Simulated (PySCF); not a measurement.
A PySCF script (with the pyscf-properties extension) for the NMR shieldings of Nitrosyl chloride (O=NCl, ClNO), on a GFN2-xTB geometry:

```python
import basis_set_exchange as bse
import numpy as np
from pyscf import gto, dft
from pyscf.prop import nmr

atoms = """
O    -1.123100   -0.299655   -0.002362
N    -0.263687    0.484191   -0.012094
Cl    1.398268   -0.187074    0.001902
"""
names = dict.fromkeys(["O", "N", "Cl"], "pcSseg-1")
basis = {el: gto.basis.parse(bse.get_basis(n, elements=[el], fmt="nwchem")) for el, n in names.items()}
mol = gto.M(atom=atoms, basis=basis, charge=0, verbose=0)
mf = dft.RKS(mol, xc="PBE0")
mf.grids.level = 2
mf.grids.alignment = dft.numint.BLKSIZE   # the property module wants whole blocks of grid points
mf.conv_tol = 1e-9
mf.kernel()

calc = nmr.RKS(mf)   # GIAO
C = mf.mo_coeff
Co = C[:, mf.mo_occ > 0]
resp = mf.gen_response(singlet=True, hermi=2)
def vind(x):   # induced exchange potential for any number of trial vectors
    d = np.einsum("pi,xij,qj->xpq", C, 2 * x.reshape(-1, C.shape[1], Co.shape[1]), Co, optimize=True)
    return np.einsum("xpq,pi,qj->xij", resp(d - d.transpose(0, 2, 1)), C, Co, optimize=True).ravel()
mo1, _ = nmr.rhf.solve_mo1(calc, with_cphf=vind)
sigma = calc.kernel(mo1)
for i, s in enumerate(sigma):   # ppm
    w = np.linalg.eigvalsh((s + s.T) / 2)
    print("%2d %-2s iso %8.1f  s11 %8.1f  s22 %8.1f  s33 %8.1f" % (i, mol.atom_pure_symbol(i), w.mean(), *w))
```

Q: Give the expected output.

A: 
```
 0 O  iso   -963.6  s11  -2373.5  s22   -651.1  s33    133.7
 1 N  iso   -489.5  s11  -1177.6  s22   -198.3  s33    -92.7
 2 Cl iso   -420.1  s11  -1912.0  s22    -88.1  s33    739.7
```

These numbers come from an equivalent density-fitted implementation of the same equations, which agrees with the script to about 0.01 ppm for H and up to a few tenths of a ppm for heavy atoms, so last digits may differ.

Q: Turn these shieldings into chemical shifts. Referencing at the same level of theory: ¹⁷O (σref 336.08) vs H2O; NH3 for ¹⁵N (σref 267.73); HCl for ³⁵Cl (σref 949.78).

A: Averaging equivalent atoms: O 0: 1299.7; N 1: 757.3; Cl 2: 1370 ppm. Unscaled 17O shifts of doubly bonded oxygen tend to come out too high, by tens of ppm or more. Experimental scales use liquid or dissolved standards, which lie at an offset from isolated NH3 (liquid NH3: subtract about 20 ppm) and H2O (liquid H2O: subtract about 36 ppm). Unscaled 15N shifts of sp2 nitrogen come out 20 to 40 ppm too high even then.

Size and cost of the density-fitted run: 58 basis functions, 2.4 s wall time on 1 thread of an x86-64 server CPU, shared host.
